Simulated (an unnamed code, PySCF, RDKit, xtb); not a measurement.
# Solving H2NO−, step by step, part 2 of 2

Only the formula H2NO− is given (charge -1). Aim: find the structure of lowest free energy at 298.15 K, then its properties.

xtb, the unnamed code and PySCF; isolated molecules. The steps go on from the part before.

### 13 Frequencies after a tight-binding relaxation (GFN2-xTB)

Input file start.xyz:

```xyz
4
c118
N     -0.692296    -1.203478    -0.360763
O      0.513465    -0.623170    -0.885182
H     -1.439040    -0.499329    -0.471716
H     -0.587949    -1.239883     0.665661
```

The run is started by

```console
$ xtb start.xyz --gfn 2 --ohess tight --chrg -1
```

What it wrote (excerpt; [...] marks lines left out):

```text
* xtb version 6.7.1
[...]
          :  # basis functions                  10          :
[...]
          :  # electrons                        14          :
[...]
          :  Hamiltonian                  GFN2-xTB          :
[...]
          :  net charge                         -1          :
          :  unpaired electrons                  0          :
[...]
   *** convergence criteria satisfied after 9 iterations ***
[...]
   *** GEOMETRY OPTIMIZATION CONVERGED AFTER 5 ITERATIONS ***
[...]
   *** convergence criteria satisfied after 3 iterations ***
[...]
         ::                     SUMMARY                     ::
         :::::::::::::::::::::::::::::::::::::::::::::::::::::
         :: total energy              -8.078636669808 Eh    ::
         :: gradient norm              0.000061858590 Eh/a0 ::
         :: HOMO-LUMO gap              8.223870451596 eV    ::
         ::.................................................::
         :: SCC energy                -8.110396951504 Eh    ::
         :: -> isotropic ES            0.245853723984 Eh    ::
         :: -> anisotropic ES         -0.010206046677 Eh    ::
         :: -> anisotropic XC          0.000410521837 Eh    ::
         :: -> dispersion             -0.000904463593 Eh    ::
         :: repulsion energy           0.031760281697 Eh    ::
         :: add. restraining           0.000000000000 Eh    ::
         :: total charge              -1.000000000000 e     ::
         :::::::::::::::::::::::::::::::::::::::::::::::::::::
[...]
         7        2.0000           -0.0377645              -1.0276 (HOMO)
         8                          0.2644572               7.1962 (LUMO)
[...]
     #   Z          covCN         q      C6AA      α(0)
     1   7          2.625    -0.265    26.874     7.699
     2   8          0.909    -0.810    31.850     7.568
     3   1          0.858     0.038     2.499     2.477
     4   1          0.858     0.038     2.499     2.477
[...]
molecular dipole:
                 x           y           z       tot (Debye)
 q only:       -0.559       1.437       1.533
   full:       -0.791       1.689       1.872       6.716
Molecule has the following symmetry elements: (sigma)
[...]
          | TOTAL ENERGY               -8.078636669808 Eh   |
          | TOTAL ENTHALPY             -8.050087085356 Eh   |
          | TOTAL FREE ENERGY          -8.075989980153 Eh   |
          | GRADIENT NORM               0.000061858864 Eh/α |
[...]
```

### 14 Electronic excitations (TD-PBE0/def2-SVPD)

An in-house driver calls PySCF's response routines at TD-PBE0/def2-SVPD; it has no typed input.

What it wrote:

```text
coarse grid: 3392 points
cycle   1  E = -130.6618363381  dE =  6.301e-02  |g| = 8.520e-01  |ddm| = 1.981e+00
cycle   2  E = -128.2254317001  dE =  2.436e+00  |g| = 2.707e+00  |ddm| = 2.556e+01
cycle   3  E = -130.8222652373  dE = -2.597e+00  |g| = 2.431e-01  |ddm| = 2.495e+01
cycle   4  E = -130.8360494372  dE = -1.378e-02  |g| = 1.045e-01  |ddm| = 2.883e-01
cycle   5  E = -130.8380705354  dE = -2.021e-03  |g| = 5.391e-02  |ddm| = 2.799e-01
cycle   6  E = -130.8386708979  dE = -6.004e-04  |g| = 3.489e-03  |ddm| = 6.116e-02
cycle   7  E = -130.8386738801  dE = -2.982e-06  |g| = 6.545e-04  |ddm| = 8.387e-03
final grid: 32944 points
cycle   8  E = -130.8573157384  dE =  1.160e-06  |g| = 8.831e-03  |ddm| = 1.584e-02
cycle   9  E = -130.8572728898  dE =  4.285e-05  |g| = 1.724e-02  |ddm| = 1.952e-02
cycle  10  E = -130.8573306268  dE = -5.774e-05  |g| = 8.700e-04  |ddm| = 1.392e-02
cycle  11  E = -130.8573307984  dE = -1.717e-07  |g| = 1.332e-04  |ddm| = 1.711e-03
cycle  12  E = -130.8573308028  dE = -4.361e-09  |g| = 2.288e-05  |ddm| = 3.700e-04
cycle  13  E = -130.8573308029  dE = -1.568e-10  |g| = 3.758e-06  |ddm| = 6.558e-05
converged SCF energy = -130.8573308029

Static polarisability (au): isotropic 27.895, principal 24.106 24.888 34.690

Singlet excitations
state   eV       nm        f      main configurations
  1   2.9090    426.2   0.01375   H->L 1.00
  2   3.9545    313.5   0.00456   H-1->L 0.99
  3   4.2108    294.4   0.00350   H->L+1 0.99
  4   4.6522    266.5   0.02337   H->L+2 0.97
  5   5.2377    236.7   0.03369   H-1->L+1 0.96
  6   5.5870    221.9   0.03236   H-1->L+2 0.98
  7   5.8467    212.1   0.03480   H->L+3 0.88
  8   6.1274    202.3   0.02038   H->L+4 0.90

Triplet excitations (Tamm-Dancoff, eV): 2.6832 3.7720 4.0937
```

The roots found:

```
excited state  energy (eV)  strength
            1        2.909    0.0138
            2        3.954    0.0046
            3        4.211    0.0035
            4        4.652    0.0234
            5        5.238    0.0337
            6        5.587    0.0324
            7        5.847    0.0348
            8        6.127    0.0204
```

### 15 NMR shieldings (GIAO PBE0/pcSseg-1)

An in-house driver calls PySCF's response routines at GIAO PBE0/pcSseg-1; it has no typed input.

What it wrote:

```text
coarse grid: 3392 points
cycle   1  E = -130.7134345096  dE =  9.907e-02  |g| = 9.099e-01  |ddm| = 1.638e+00
cycle   2  E = -127.5596973991  dE =  3.154e+00  |g| = 3.009e+00  |ddm| = 1.008e+01
cycle   3  E = -130.8641539105  dE = -3.304e+00  |g| = 2.897e-01  |ddm| = 9.969e+00
cycle   4  E = -130.8750127858  dE = -1.086e-02  |g| = 2.169e-01  |ddm| = 2.871e-01
cycle   5  E = -130.8846742225  dE = -9.661e-03  |g| = 4.070e-02  |ddm| = 1.945e-01
cycle   6  E = -130.8849806875  dE = -3.065e-04  |g| = 3.895e-03  |ddm| = 2.416e-02
cycle   7  E = -130.8849843995  dE = -3.712e-06  |g| = 6.199e-04  |ddm| = 6.450e-03
final grid: 32944 points
cycle   8  E = -130.9043053770  dE = -3.208e-06  |g| = 7.785e-03  |ddm| = 9.798e-03
cycle   9  E = -130.9042857214  dE =  1.966e-05  |g| = 1.296e-02  |ddm| = 1.069e-02
cycle  10  E = -130.9043161427  dE = -3.042e-05  |g| = 2.720e-04  |ddm| = 7.034e-03
cycle  11  E = -130.9043161550  dE = -1.234e-08  |g| = 1.442e-04  |ddm| = 4.222e-04
cycle  12  E = -130.9043161590  dE = -4.005e-09  |g| = 2.387e-05  |ddm| = 1.200e-04
cycle  13  E = -130.9043161592  dE = -1.587e-10  |g| = 4.648e-06  |ddm| = 5.042e-05
converged SCF energy = -130.9043161592

GIAO shielding tensors (ppm)
atom      isotropic    diamagn.    paramagn.     s11        s22        s33       span
  0 N      110.807     304.624    -193.817     34.180     59.867    238.373    204.192
  1 O       54.078     397.830    -343.753    -99.635    -90.811    352.680    452.315
  2 H       29.372      30.978      -1.606     21.946     30.960     35.210     13.264
  3 H       29.372      30.972      -1.600     21.945     30.960     35.210     13.264
```

Isotropic shieldings, averaged over atoms that the bond graph makes equivalent (absolute, not shifts):

```
 atoms  shielding (ppm)
    N1            110.8
    O2             54.1
H3, H4            29.37
```

### 16 One electron fewer at the same geometry (PBE0/def2-TZVPD)

Input file input.yaml:

```yaml
crystal:
  periodic: [false, false, false]
  atoms:
    - {symbol: "N", position_ang: [-0.692296, -1.203478, -0.360763]}
    - {symbol: O, position_ang: [0.513465, -0.623170, -0.885182]}
    - {symbol: H, position_ang: [-1.439040, -0.499329, -0.471716]}
    - {symbol: H, position_ang: [-0.587949, -1.239883, 0.665661]}
basis:
  gaussian: {orbitals: def2-TZVPD}
magnetization: {spin_polarized: true, initial_magnetization: 1}
hamiltonian: {xc: pbe0}
```

The run is started by

```console
$ dft run input.yaml --threads 1 --pin off --max-ram 2610MiB --events-out events.jsonl --progress --plain --runs-dir runs
```

What it wrote:

```text
Warning: RAYON_NUM_THREADS=1 ignored (pool sized by the plan → 1); use --threads N
[... 2 set-up lines as earlier in the session ...]
  parameter a = 0.25
  parameter kappa = 0.804
  parameter beta = 0.06672455060314922
  exchange = (1 - a)*pbe_x(kappa = kappa, mu = beta*pi^2/3) + a*exact_x
  correlation = pbe_c(beta = beta)
465 factors; their error is unknown
mean field evaluation 1: about -3562.2978 eV, gradient 2.2e1 eV
mean field evaluation 2: about -3561.9025 eV, gradient 2.5e1 eV
mean field evaluation 4: about -3564.1696 eV, gradient 3.2e0 eV
mean field evaluation 8: about -3564.2114 eV, gradient 2.5e-1 eV
mean field evaluation 16: about -3564.2116 eV, gradient 7.4e-5 eV
mean field -3564.21162803 eV, -130.9823614208 hartree, gradient 3.5e-5 eV, S^2 0.755129; 1 other end points of the search recorded, 0 dependent functions left out
reference -3564.21165972 eV, -130.9823625851 hartree; 9, 8 occupied and 86, 87 virtual orbitals, 465 factors
Total energy: -3564.21165972 eV, -130.9823625851 hartree
```

It took 1.9 s on 1 thread of Arm Neoverse V2, shared host.

Difference from the parent: 0.56 eV.

### 17 The triplet at the same geometry (PBE0/def2-TZVPD)

Input file input.yaml:

```yaml
crystal:
  periodic: [false, false, false]
  atoms:
    - {symbol: N, position_ang: [-0.692296, -1.203478, -0.360763]}
    - {symbol: O, position_ang: [0.513465, -0.623170, -0.885182]}
    - {symbol: H, position_ang: [-1.439040, -0.499329, -0.471716]}
    - {symbol: H, position_ang: [-0.587949, -1.239883, 0.665661]}
basis:
  gaussian: {orbitals: def2-TZVPD}
total_charge: -1
magnetization: {spin_polarized: true, initial_magnetization: 2}
hamiltonian: {xc: pbe0}
```

The run is started by

```console
$ dft run input.yaml --threads 1 --pin off --max-ram 2610MiB --events-out events.jsonl --progress --plain --runs-dir runs
```

What it wrote (excerpt; [...] marks lines left out):

```text
Warning: RAYON_NUM_THREADS=1 ignored (pool sized by the plan → 1); use --threads N
[... 2 set-up lines as earlier in the session ...]
[...]
465 factors; their error is unknown
[...]
a density is far from that of the atoms, so the factors are made again for it
680 factors; integrals over basis functions are off by at most 6.9e-4 eV
[...]
mean field -3562.84703671 eV, -130.9322136146 hartree, gradient 3.0e-5 eV, S^2 2.006105; 0 other end points of the search recorded, 0 dependent functions left out
reference -3562.84706089 eV, -130.9322145032 hartree; 10, 8 occupied and 85, 87 virtual orbitals, 680 factors
Total energy: -3562.84706089 eV, -130.9322145032 hartree
```

Wall time 3.9 s (1 thread of Arm Neoverse V2, shared host).

It lies 1.93 eV above the singlet.

### 18 Stability of the closed-shell solution (PBE0/def2-SVP)

Input file input.py:

```python
# N[O-]
from pyscf import gto, dft

system = gto.M(
    atom='''
N   -0.692296  -1.203478  -0.360763
O    0.513465  -0.623170  -0.885182
H   -1.439040  -0.499329  -0.471716
H   -0.587949  -1.239883   0.665661
''',
    verbose=3,
    max_memory=1860,
    basis='def2-svp',
    charge=-1,
)

ks = dft.RKS(system)
ks.xc = 'pbe0'
ks = ks.density_fit(auxbasis='def2-universal-jkfit')
ks.grids.level = 3
ks.max_cycle = 100
ks.kernel()
if not ks.converged:
    ks = ks.newton().run(ks.mo_coeff, ks.mo_occ)

e_final = ks.e_tot
print('E(%s) = %.9f' % ('PBE0', e_final))
mo_i, mo_e, stable_i, stable_e = ks.stability(internal=True, external=True, return_status=True)
print('stable: internal', stable_i, 'external', stable_e)
```

The run is started by

```console
$ OMP_NUM_THREADS=1 python input.py
```

What it wrote:

```text
converged SCF energy = -130.797899611177
E(PBE0) = -130.797899611
<class 'pyscf.df.df_jk.DFRKS'> wavefunction is stable in the internal stability analysis
<class 'pyscf.df.df_jk.DFRKS'> wavefunction is stable in the real -> complex stability analysis
<class 'pyscf.df.df_jk.DFRKS'> wavefunction is stable in the RHF/RKS -> UHF/UKS stability analysis
stable: internal True external True
```

### 19 Results

This closing draws on all 2 parts.

| quantity | value |
| --- | --- |
| lowest structure found | N[O-], singlet, Cs |
| next finalist | [NH-]O, singlet, 10.8 kcal/mol higher in G |
| share at equilibrium, among the finalists | 100.0 % |
| funnel | 18 starts, 6 minima at GFN2-xTB, 6 screening runs, 3 relaxed, 2 ranked |
| harmonic wavenumbers, lowest and highest (B3LYP-D4/def2-TZVPD) | 839 and 3177 cm⁻¹ |
| rotational constants, same geometry | 9.146, 0.9257, 0.8894 cm⁻¹ |
| HOMO energy (PBE0/def2-TZVPD) | 1.78 eV |
| LUMO energy (PBE0/def2-TZVPD) | 5.12 eV |
| HOMO–LUMO gap (to an unbound level, set by the basis) (PBE0/def2-TZVPD) | 3.34 eV |
| lowest excitation (TD-PBE0/def2-SVPD) | 2.91 eV (f = 0.014) |
| strongest of the states computed, same level | 5.85 eV (f = 0.035) |
| lowest triplet excitation, same level, Tamm-Dancoff | 2.68 eV |
| vertical detachment energy | 0.56 eV |
| vertical triplet less singlet | +1.93 eV |

In words: The search ends on `N[O-]`. The margin of 10.8 kcal/mol over the next finalist is beyond the usual error of the last level; it says nothing of structures that weren't ranked. GFN2-xTB, r2SCAN-D4/def2-SVPD, B3LYP-D4/def2-TZVPD, HF/def2-TZVPPD and MP2/def2-TZVPPD already put its bonding pattern lowest among the structures in one piece; HF/STO-3G favours the singlet [NH-]O. One minimum inside the window was never screened. In an anion, excitations above the detachment energy lie in the continuum and hang on the basis, so they needn't be bound states. The search is not exhaustive (a finite list of starts, one conformer a finalist), so a lower isomer can't be ruled out.
